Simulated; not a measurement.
Reaction (formal exchange of groups at a C–F bond): `C=C1CC1F` + CH₄ → `C=C1CC1C` + H–F

Computed with an electronic-structure code on PBE0-D4/def2-TZVP structures; ΔE is electronic, products minus reactants. CCSD(T)/CBS is the MP2 limit (def2-TZVPP, def2-QZVPP) plus CCSD(T) − MP2 in def2-TZVPP, frozen cores. This one scheme is used for every species. Functionals use def2-TZVPP. B3LYP here is the variant with VWN-RPA as its local correlation; programs differ in this.

`C=C1CC1F`:

Cartesian coordinates in Å:
```
C -0.889 1.091 -0.936
C -0.171 0.226 -0.255
C 1.107 -0.130 0.374
C -0.115 -1.009 0.506
F -0.736 -1.074 1.721
H -1.946 0.923 -1.113
H -0.452 2.001 -1.333
H 1.394 0.437 1.255
H 1.938 -0.495 -0.223
H -0.130 -1.970 0.002
```

CH₄:

Z-matrix (Å, degrees):
```
C
H 1 1.090
H 1 1.090 2 109.5
H 1 1.090 2 109.5 3 -120.0
H 1 1.090 2 109.5 3 120.0
```

`C=C1CC1C`:

Cartesian coordinates in Å:
```
C 0.341 -2.023 -0.372
C -0.159 -0.808 -0.361
C -1.332 0.052 -0.229
C 0.071 0.632 -0.408
C 0.747 1.341 0.734
H -0.294 -2.897 -0.265
H 1.407 -2.192 -0.491
H -1.792 0.150 0.751
H -2.027 0.125 -1.060
H 0.268 1.052 -1.392
H 1.835 1.309 0.628
H 0.493 0.867 1.684
H 0.443 2.390 0.782
```

H–F:

Cartesian coordinates in Å:
```
F -0.257 0.270 -0.269
H 0.257 -0.270 0.269
```

(1) Is it downhill or uphill in electronic energy at CCSD(T)/CBS, and by how much? (Estimate.)

(2) What do these levels give: PBE-D4, r2SCAN-D4, PBE0-D4, B3LYP-D4, ωB97M-V, r2SCAN, MP2/def2-TZVPP, SCS-MP2/def2-TZVPP, CCSD/def2-TZVPP, HF/def2-QZVPP, MP2/def2-QZVPP, SCS-MP2/def2-QZVPP? (Best estimate.)

Largest T1 diagnostic among the species: 0.011.

Results:

(1) Computed: Downhill: ΔE = -0.57 eV.

(2) Computed: PBE-D4 -0.40, r2SCAN-D4 -0.38, PBE0-D4 -0.47, B3LYP-D4 -0.38, ωB97M-V -0.42, r2SCAN -0.36, MP2/def2-TZVPP -0.65, SCS-MP2/def2-TZVPP -0.56, CCSD/def2-TZVPP -0.52, HF/def2-QZVPP -0.34, MP2/def2-QZVPP -0.68, SCS-MP2/def2-QZVPP -0.58 eV.

From PBE to PBE0 (25 % exact exchange), in def2-TZVPP and without D4, ΔE moves by −0.07 eV. The D4 term adds −0.08 eV with B3LYP and −0.04 eV with PBE0; it sums over pairs of atoms, weighted by their polarisabilities, and B3LYP, whose exchange is more repulsive, gets the larger term. In def2-TZVPP, CCSD(T) changes the Hartree–Fock value by −0.19 eV (the triples alone add −0.01 eV) and MP2 changes it by −0.31 eV.

Wall times of runs on species here (2 to 13 atoms): B97M-V/def2-TZVPP single point (3 runs), 0.45 to 11 s each on 2 threads; PBE-D4/def2-TZVPP single point (4 runs), 0.2 to 4.1 s each on 2 to 4 threads; B3LYP-D4/def2-TZVPP single point (4 runs), 0.25 to 7 s each on 2 to 4 threads; CCSD(T)/def2-QZVPP single point (2 runs), 0.75 to 4.8 s each on 2 threads; PBE0-D4/def2-TZVP relaxation (4 runs), 0.76 to 51 s each on 2 to 4 threads; CCSD(T)/def2-TZVPP single point (4 runs), 0.25 s to 2.9 min each on 2 to 4 threads. They ran on Arm Neoverse V1 or Intel Xeon Platinum 8259CL (where recorded). Some hosts were shared, so the times are rough. The program was a development build.
